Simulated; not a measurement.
Input file for the program: R-CCSD(T)/aug-cc-pV(D+d)Z on H2S (SMILES S) with ghost functions, monomers drawn apart or pushed together. Files ending in .json are basis or fitting sets from the Basis Set Exchange.

Input:
```yaml
crystal:
  periodic: [false, false, false]
  atoms:
    - {symbol: S, position_ang: [0.37641451, -0.84785560, 3.65263718]}
    - {symbol: H, position_ang: [-0.93363518, -0.64403419, 3.87138821]}
    - {symbol: H, position_ang: [0.68519555, 0.43295995, 3.91674546]}
basis:
  gaussian:
    orbitals: aug-cc-pV_D+d_Z.json
    ghost_atoms:
      - {symbol: F, position_ang: [0.00360347, -0.14085454, -0.34291483]}
      - {symbol: H, position_ang: [0.12754265, -0.35383949, 0.56339649]}
magnetization: {spin_polarized: false}
correlation: {method: ccsd_t, electrons: outside_noble_gas}
scf: {lower_state_search: off}
```

It printed:

```
WARN dft: RAYON_NUM_THREADS=1 ignored (pool sized by the plan → 1); use --threads N
Functional definition: HF
these checks for a lower state are left out or cut short: stability, starts, cluster_reference, orbital_swaps, neighbouring_geometries, increment
integrals: 0.06 GiB planned
693 factors; integrals over basis functions are off by at most 9.8e-4 eV
mean field: 0.12 GiB planned
mean field evaluation 1: about -10848.6757 eV, gradient 1.1e1 eV
mean field evaluation 2: about -10848.6756 eV, gradient 1.1e1 eV
mean field evaluation 4: about -10849.2309 eV, gradient 1.3e0 eV
mean field evaluation 8: about -10849.2436 eV, gradient 4.8e-4 eV
mean field -10849.24358281 eV, -398.7023477869 hartree, gradient 1.5e-6 eV, S^2 0.000000; 0 other end points of the search recorded, 0 dependent functions left out
5 core orbitals not correlated
reference -10849.24358281 eV, -398.7023477869 hartree; 4, 4 occupied and 73, 73 virtual orbitals, 693 factors
second order -4.26919865 eV of doubles, -0.00000000 eV of singles
coupled cluster: 0.20 GiB planned
cycle   1  -4.75278723 eV  change   -4.8e-1 eV  update   4.9e-2
cycle   2  -4.90925477 eV  change   -1.6e-1 eV  update   1.6e-2
cycle   3  -4.91919755 eV  change   -9.9e-3 eV  update   3.8e-3
cycle   4  -4.91878199 eV  change    4.2e-4 eV  update   1.1e-3
cycle   5  -4.91840228 eV  change    3.8e-4 eV  update   2.8e-4
cycle   6  -4.91834932 eV  change    5.3e-5 eV  update   8.6e-5
cycle   7  -4.91835105 eV  change   -1.7e-6 eV  update   3.0e-5
cycle   8  -4.91835291 eV  change   -1.9e-6 eV  update   1.1e-5
cycle   9  -4.91835076 eV  change    2.2e-6 eV  update   3.5e-6
perturbative correction -0.14205762 eV, -0.0052205212 hartree
Total energy: -10854.30399119 eV, -398.8883143647 hartree
Checks for a lower state left out: stability, starts, cluster_reference, orbital_swaps, neighbouring_geometries, increment
```

The run converged.

Cost: about 2.9 core-seconds (a rough figure).
